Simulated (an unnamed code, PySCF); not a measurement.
Molecule: sum formula BSiH$_{3}$F$_{2}$ (charge 0, singlet). 
Coordinates optimised at B3LYP-D3(BJ)/def2-TZVP (unnamed code):
```xyz
7

F      1.3008     1.1169    -0.1169
B      0.5869     0.0083     0.0016
F      1.2739    -1.1170     0.1334
Si    -1.4476     0.0010    -0.0095
H     -1.9247    -0.8963    -1.0885
H     -1.9832     1.3635    -0.2245
H     -1.9336    -0.5219     1.2898
```


Wanted: enthalpy of formation at 298 K (from the atomisation energy, B3LYP-D3(BJ)/def2-TZVP harmonic zero-point and thermal terms from PySCF, and the atoms' enthalpies of formation in the G2/97 table, which holds older values for B and Si; no spin-orbit terms, and no core term in the frozen-core levels), in kcal/mol. Valence correlation only, unless marked. UHF or UKS for open shells. No spin-orbit coupling. No relativistic terms. The coupled-cluster limit lacks core correlation, which all-electron functionals hold. CBS(X,Y): correlation extrapolated as X^-3; Hartree-Fock from the larger set (for Q and 5 zeta extrapolated as (X+1)exp(-9√X)).

```tsv
level	program	enthalpy of formation at 298 K (kcal/mol)	minus last row
HF/aug-cc-pV(Q+d)Z	unnamed code	-22.7	137.4
PBE0/STO-3G	unnamed code	-300.5	-140.4
r2SCAN0/def2-TZVPD	unnamed code	-151.4	8.7
CAM-B3LYP-D3(BJ)/def2-TZVPD	unnamed code + dftd3	-164.7	-4.6
CAM-B3LYP-D4/def2-TZVPD	unnamed code + dftd4	-164.8	-4.7
wB97X-V/def2-TZVPD	unnamed code	-162.6	-2.5
CCSD/CBS(cc-pV(Q+d)Z,cc-pV(5+d)Z)	unnamed code	-151.7	8.4
CCSD(T)/cc-pV(Q+d)Z	unnamed code	-155.3	4.8
CCSD(T)/CBS(aug-cc-pV(T+d)Z,aug-cc-pV(Q+d)Z)	unnamed code	-161.4	-1.3
CCSD(T)/CBS(cc-pV(Q+d)Z,cc-pV(5+d)Z)	unnamed code	-160.1	0.0
```
